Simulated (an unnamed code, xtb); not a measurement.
## Relative energy of two isomers of CH6BSi−

Structure a: `[BH2-]1C[SiH2]1`, a singlet. Structure b: `C=[BH-][SiH3]`, a singlet. Both are isolated ions in the gas phase, relaxed with PBE0-D3(BJ)/def2-SVPD.

a (Å):

```xyz
9

C    -0.8395    0.8785   -0.1354
B    -1.9432   -0.1832    0.3462
Si   -0.8155    0.7339    1.7848
H    -3.1216    0.1489    0.3474
H    -1.7109   -1.3780    0.2146
H    -1.0671    2.0891    2.4079
H     0.5630    0.3254    2.2548
H     0.0623    0.5183   -0.6485
H    -1.1668    1.8485   -0.5331
```

b (Å):

```xyz
9

C    -1.6471   -0.8891    1.3746
B    -1.7353    0.5565    1.2536
Si   -0.5039    1.5087   -0.0153
H    -2.2857   -1.4837    2.0464
H    -0.9369   -1.5072    0.8064
H    -2.5328    1.2389    1.8932
H     0.4280    2.5579    0.5762
H     0.4551    0.6093   -0.7712
H    -1.1479    2.3156   -1.1349
```

Task: Estimate E(b) − E(a) at the level CCSD(T)/def2-SVPD + ΔMP2/def2-TZVPPD.

Result: Calculated at CCSD(T)/def2-SVPD + ΔMP2/def2-TZVPPD: E(b) − E(a) = −0.158 eV, so structure b lies lower.

Level by level:

```json
{"level": "GFN2-xTB", "geometry": "GFN2-xTB", "E(b) − E(a) (eV)": "−0.023", "departure from the last row (eV)": "+0.134", "job, with rough time for the two": "optimisation"}
{"level": "HF/STO-3G", "geometry": "GFN2-xTB", "E(b) − E(a) (eV)": "+0.343", "departure from the last row (eV)": "+0.501", "job, with rough time for the two": "single point, 0.16 s"}
{"level": "r2SCAN-D4/def2-SVPD", "geometry": "GFN2-xTB", "E(b) − E(a) (eV)": "+0.047", "departure from the last row (eV)": "+0.205", "job, with rough time for the two": "single point, 2.8 s"}
{"level": "PBE0-D3(BJ)/def2-SVPD", "geometry": "PBE0-D3(BJ)/def2-SVPD", "E(b) − E(a) (eV)": "+0.011", "departure from the last row (eV)": "+0.168", "job, with rough time for the two": "optimisation, 30 s"}
{"level": "HF/def2-SVPD", "geometry": "PBE0-D3(BJ)/def2-SVPD", "E(b) − E(a) (eV)": "−0.379", "departure from the last row (eV)": "−0.221", "job, with rough time for the two": "part of the CCSD(T) run"}
{"level": "MP2/def2-SVPD", "geometry": "PBE0-D3(BJ)/def2-SVPD", "E(b) − E(a) (eV)": "−0.133", "departure from the last row (eV)": "+0.025", "job, with rough time for the two": "part of the CCSD(T) run"}
{"level": "CCSD(T)/def2-SVPD", "geometry": "PBE0-D3(BJ)/def2-SVPD", "E(b) − E(a) (eV)": "−0.199", "departure from the last row (eV)": "−0.041", "job, with rough time for the two": "single point"}
{"level": "CCSD(T)/def2-SVPD + ΔMP2/def2-TZVPPD", "geometry": "PBE0-D3(BJ)/def2-SVPD", "E(b) − E(a) (eV)": "−0.158", "departure from the last row (eV)": "", "job, with rough time for the two": "single point, 14 s"}
```

As drawn, b has 1 C=B, 1 Si–H in place of 1 C–B, 1 C–Si, 1 B–H. Structure a has a 3-membered ring, b no ring.

HF/STO-3G, r2SCAN-D4/def2-SVPD put the two in the other order. PBE0-D3(BJ)/def2-SVPD finds them nearly level. The largest departure from CCSD(T)/def2-SVPD + ΔMP2/def2-TZVPPD is that of HF/STO-3G, 0.501 eV. The last row adds to CCSD(T) the change of the MP2 difference between the two basis sets, here +0.041 eV.

With harmonic frequencies from PBE0-D3(BJ)/def2-SVPD (ideal gas, rigid rotor, one conformer each, 298.15 K, 1 atm): the zero-point term adds −0.031 eV; ΔH is −0.176 and ΔG −0.214 eV.

The correlated steps freeze 7 core orbitals. Programs: unnamed code, xtb 6.7.1; the last row on 2 threads of Arm Neoverse V2 on a shared host.
